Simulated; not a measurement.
Reaction (formal exchange of groups at the Al–Cl bond): `[O]=[Al][Cl]` + `C/C(O)=C/Cl` → `[O]=[Al][OH]` + `C/C(Cl)=C\Cl`

Program: an electronic-structure code. Geometries: PBE0-D4/def2-TZVP. ΔE: electronic, gas phase. CCSD(T)/CBS adds triple-zeta CCSD(T) − MP2 to the extrapolated MP2 energy (def2 sets, frozen cores). This one scheme is used for every species. Double bonds are as drawn, so ΔE can hold a change between cis and trans. Functionals use def2-TZVPP. B3LYP here is the variant with VWN-RPA as its local correlation; programs differ in this. One conformer a species, not always the lowest.

| level | ΔE (kcal/mol) | difference from CCSD(T)/CBS |
| --- | --- | --- |
| PBE-D4 | 11.4 | 2.1 |
| r2SCAN-D4 | 11.8 | 2.5 |
| PBE0-D4 | 12.0 | 2.7 |
| ωB97X-V | 11.0 | 1.7 |
| PBE | 11.8 | 2.5 |
| r2SCAN | 11.9 | 2.6 |
| B3LYP | 10.9 | 1.6 |
| HF/def2-TZVPP | 13.1 | 3.8 |
| MP2/def2-TZVPP | 8.1 | -1.2 |
| CCSD/def2-TZVPP | 9.9 | 0.6 |
| CCSD(T)/def2-TZVPP | 9.8 | 0.5 |
| MP2/def2-QZVPP | 7.7 | -1.6 |
| SCS-MP2/def2-QZVPP | 7.8 | -1.5 |
| HF/CBS(def2) | 12.8 | 3.5 |
| MP2/CBS(def2) | 7.5 | -1.8 |
| CCSD/CBS(def2) | 9.4 | 0.1 |
| CCSD(T)/CBS | 9.3 | 0 |

Largest T1 diagnostic among the species: 0.024, so the coupled-cluster value is less sure than usual.

In def2-TZVPP, CCSD(T) changes the Hartree–Fock value by −3.2 kcal/mol (the triples alone add −0.1 kcal/mol) and MP2 changes it by −5.0 kcal/mol.

CCSD(T)/CBS has its own doubt, a few kJ/mol and more with outer-core shells, so smaller differences from it don't rank the levels.

Wall-clock times of runs on species here (3 to 10 atoms): PBE-D4/def2-TZVPP single point (4 runs), 0.35 to 3.6 s each; wB97X-V/def2-TZVPP single point (4 runs), 0.85 to 11 s each; PBE0-D4/def2-TZVP vibrational analysis (3 runs), 4 to 89 s each; MP2/def2-QZVPP single point (2 runs), 15 to 36 s each. They ran on 4 threads of various AMD EPYC, Arm Neoverse and Intel Xeon processors. The hosts were shared with other jobs. The program was a development build.
